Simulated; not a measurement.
# What each rung costs, and what it gives

The pair of CH5N (SMILES CN, atoms 1–7) and CH2O (SMILES C=O, atoms 8–11), both closed shells, in one local arrangement (a lower one may exist), relaxed at PBE0-D4/def2-TZVP:

```xyz
11
angstrom
C 0.7591 0.0540 -1.5557
N -0.4674 0.3248 -0.8254
H 0.6995 -0.7727 -2.2778
H 1.5565 -0.1846 -0.8480
H 1.0694 0.9500 -2.0986
H -0.7513 -0.4917 -0.2951
H -1.2209 0.5445 -1.4638
C -0.4082 -0.0941 2.3455
O -0.6918 -1.1712 1.8992
H -0.2731 0.0587 3.4347
H -0.2718 0.7821 1.6851
```

Interaction energies are counterpoise-corrected; the time is that of the whole pair.

Basis: as named in each row; cores frozen in the correlated methods. B3LYP uses VWN-RPA correlation. Extrapolation: Hartree–Fock as exp(−7.88 √X), correlation as X^−2.97.

Times are rough, for one single point on 4 threads of a shared host (Arm Neoverse V1).

The estimate by CCSD(T) at an estimated basis limit (MP2 extrapolated from triple and quadruple zeta, plus CCSD(T) − MP2 in triple zeta) is -0.170 eV.

```csv
method,basis,time (s),interaction energy (eV),method less estimate
HF,STO-3G,under 1,0.008,0.178
PBE-D4,STO-3G,under 1,-0.096,0.073
SPW92,def2-SVP,under 1,-0.252,-0.082
B3LYP-D4,6-31G,under 1,-0.204,-0.034
PBE-D4,def2-SVP,under 1,-0.163,0.006
PBE0-D4,def2-SVP,under 1,-0.167,0.002
PBE-D4,def2-TZVPPD,2,-0.171,-0.002
revPBE-D4,def2-TZVPPD,2,-0.145,0.025
BLYP-D4,def2-TZVPPD,2,-0.153,0.017
PBE0-D4,def2-TZVPPD,2,-0.173,-0.003
B3LYP-D4,def2-TZVPPD,2,-0.167,0.003
HSE06-D4,def2-TZVPPD,2,-0.172,-0.002
CCSD(T),def2-SVP,2,-0.089,0.081
wB97M-V,def2-SVP,3,-0.156,0.014
r2SCAN-D4,def2-TZVPPD,4,-0.166,0.004
wB97X-V,def2-TZVPPD,6,-0.169,0.000
wB97M-V,def2-TZVPPD,7,-0.169,0.000
B2PLYP,def2-TZVPPD,7,-0.129,0.040
B97M-V,def2-TZVPPD,8,-0.165,0.005
MP2,def2-QZVPPD,33,-0.162,0.008
CCSD(T),def2-TZVPPD,160,-0.154,0.016
```

No T1 diagnostic of these runs exceeds 0.017.
